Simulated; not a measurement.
Born–Oppenheimer molecular dynamics of CH2O2 (5 atoms, charge 0, multiplicity 1). It goes on from the last frame of an earlier run, with new velocities.

Method: RKS B3LYP-D4/cc-pVDZ.

- ensemble: NVT, Langevin thermostat
- time step: 0.5 fs
- steps asked: 400
- set temperature: 300 K
- friction: 0.001 /fs
- seed: 326852

Frames 0.5 fs apart, positions in Å, forces in eV/Å.

Velocities at 45.0 fs (Å/ps):

```
O -5.75 3.70 1.95
C 4.71 -3.03 -1.08
O 2.83 -3.31 -1.09
H 3.83 -5.72 -16.98
H -14.86 9.55 -15.46
```

```xyz
5
Properties=species:S:1:pos:R:3:forces:R:3 time_fs=45.0 energy_less_start_eV=0.017 T=194
O -0.590 -0.255 1.150 -0.05 0.09 0.28
C -0.096 -0.458 0.074 -0.15 0.47 -0.26
O 0.559 0.498 -0.648 -0.91 0.09 0.83
H -0.204 -1.409 -0.464 0.45 -0.25 -0.33
H 0.310 1.309 -0.125 0.67 -0.41 -0.52
5
Properties=species:S:1:pos:R:3:forces:R:3 time_fs=45.5 energy_less_start_eV=0.018 T=189
O -0.593 -0.253 1.151 0.10 -0.01 -0.04
C -0.093 -0.459 0.074 -0.32 0.45 -0.08
O 0.561 0.496 -0.648 -0.94 0.19 0.85
H -0.202 -1.412 -0.473 0.46 -0.11 -0.19
H 0.303 1.313 -0.134 0.70 -0.52 -0.54
5
Properties=species:S:1:pos:R:3:forces:R:3 time_fs=46.0 energy_less_start_eV=0.019 T=187
O -0.596 -0.251 1.151 0.24 -0.11 -0.36
C -0.091 -0.461 0.073 -0.48 0.41 0.09
O 0.562 0.495 -0.648 -0.93 0.21 0.82
H -0.198 -1.415 -0.482 0.46 0.04 -0.04
H 0.298 1.316 -0.143 0.71 -0.55 -0.52
5
Properties=species:S:1:pos:R:3:forces:R:3 time_fs=46.5 energy_less_start_eV=0.020 T=185
O -0.599 -0.249 1.153 0.38 -0.21 -0.67
C -0.089 -0.462 0.073 -0.63 0.38 0.26
O 0.563 0.493 -0.648 -0.90 0.16 0.74
H -0.193 -1.418 -0.492 0.46 0.18 0.11
H 0.295 1.317 -0.154 0.69 -0.51 -0.45
5
Properties=species:S:1:pos:R:3:forces:R:3 time_fs=47.0 energy_less_start_eV=0.022 T=182
O -0.601 -0.248 1.153 0.52 -0.31 -0.96
C -0.087 -0.463 0.072 -0.77 0.36 0.43
O 0.564 0.492 -0.648 -0.84 0.06 0.63
H -0.187 -1.421 -0.501 0.46 0.30 0.25
H 0.294 1.318 -0.166 0.64 -0.41 -0.34
5
Properties=species:S:1:pos:R:3:forces:R:3 time_fs=47.5 energy_less_start_eV=0.024 T=178
O -0.604 -0.246 1.154 0.64 -0.40 -1.23
C -0.085 -0.464 0.072 -0.90 0.37 0.59
O 0.565 0.491 -0.648 -0.76 -0.11 0.48
H -0.180 -1.423 -0.509 0.44 0.38 0.36
H 0.293 1.317 -0.179 0.57 -0.24 -0.21
5
Properties=species:S:1:pos:R:3:forces:R:3 time_fs=48.0 energy_less_start_eV=0.027 T=173
O -0.607 -0.244 1.155 0.75 -0.49 -1.46
C -0.083 -0.465 0.071 -1.00 0.39 0.75
O 0.566 0.489 -0.648 -0.65 -0.32 0.30
H -0.172 -1.424 -0.516 0.42 0.44 0.45
H 0.295 1.316 -0.192 0.48 -0.02 -0.04
5
Properties=species:S:1:pos:R:3:forces:R:3 time_fs=48.5 energy_less_start_eV=0.031 T=167
O -0.609 -0.243 1.155 0.83 -0.56 -1.65
C -0.081 -0.466 0.071 -1.08 0.44 0.89
O 0.567 0.488 -0.648 -0.53 -0.57 0.10
H -0.162 -1.424 -0.522 0.40 0.45 0.52
H 0.297 1.314 -0.206 0.38 0.24 0.14
5
Properties=species:S:1:pos:R:3:forces:R:3 time_fs=49.0 energy_less_start_eV=0.035 T=153
O -0.612 -0.242 1.156 0.90 -0.63 -1.80
C -0.080 -0.466 0.071 -1.13 0.52 1.02
O 0.567 0.487 -0.647 -0.40 -0.80 -0.09
H -0.152 -1.423 -0.526 0.36 0.43 0.57
H 0.301 1.314 -0.220 0.28 0.47 0.30
5
Properties=species:S:1:pos:R:3:forces:R:3 time_fs=49.5 energy_less_start_eV=0.038 T=159
O -0.614 -0.240 1.156 0.94 -0.68 -1.90
C -0.079 -0.467 0.072 -1.16 0.63 1.13
O 0.568 0.486 -0.647 -0.30 -0.98 -0.25
H -0.140 -1.420 -0.529 0.32 0.37 0.59
H 0.305 1.315 -0.233 0.19 0.66 0.43
5
Properties=species:S:1:pos:R:3:forces:R:3 time_fs=50.0 energy_less_start_eV=0.039 T=154
O -0.616 -0.239 1.155 0.96 -0.72 -1.95
C -0.078 -0.468 0.072 -1.15 0.76 1.22
O 0.568 0.484 -0.646 -0.21 -1.08 -0.37
H -0.128 -1.417 -0.530 0.28 0.28 0.58
H 0.309 1.317 -0.245 0.12 0.77 0.52
5
Properties=species:S:1:pos:R:3:forces:R:3 time_fs=50.5 energy_less_start_eV=0.036 T=153
O -0.618 -0.238 1.155 0.95 -0.75 -1.96
C -0.077 -0.468 0.073 -1.11 0.90 1.27
O 0.568 0.483 -0.646 -0.16 -1.06 -0.42
H -0.115 -1.413 -0.530 0.23 0.15 0.56
H 0.313 1.321 -0.255 0.09 0.76 0.55
```

Of the whole run (200 fs, mean temperature of the second half 181 K): The mean temperature of the second half is 40 % below the set value. A run of 0.2 ps of so small a system gives no equilibrium averages.

Time of the run: 7.8 min on 1 thread of Arm Neoverse N1 (shared host), peak memory 0.089 GiB.
